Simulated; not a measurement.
Results of PBE+SOC (plane waves, PAW) for rock-salt MgSe.

Settings: plane-wave cutoff 520 eV, 10×10×10 k mesh, Fermi–Dirac smearing 0.01 eV, PAW data made under PBE.

Cell (measured lattice):

MgSe has the cubic space group Fm-3m (No. 225), the rock salt structure, Pearson symbol cF8. Cell: a = 5.460 Å, b = 5.460 Å, c = 5.460 Å, α = 90.00°, β = 90.00°, γ = 90.00°. Mg on 4a sees 6 Se at 2.730 Å (octahedral). Se on 4b has 6 Mg at 2.730 Å (octahedral). (Neighbours: up to the widest gap in distance over summed covalent radii, below 1.35, at either atom; cation-cation and far metal-metal contacts left out.)
(The calculation used a cell of 2 atoms; values per cell refer to that cell.)

### Question
Predict the band gap and smallest direct gap on the k points sampled.

### Answer

band gap: 1.68 eV (indirect)
smallest direct gap on the k points sampled: 2.44 eV

Note: cell and atoms aren't relaxed at this level (pressure 1.7 GPa).

Computed values are for the static lattice.
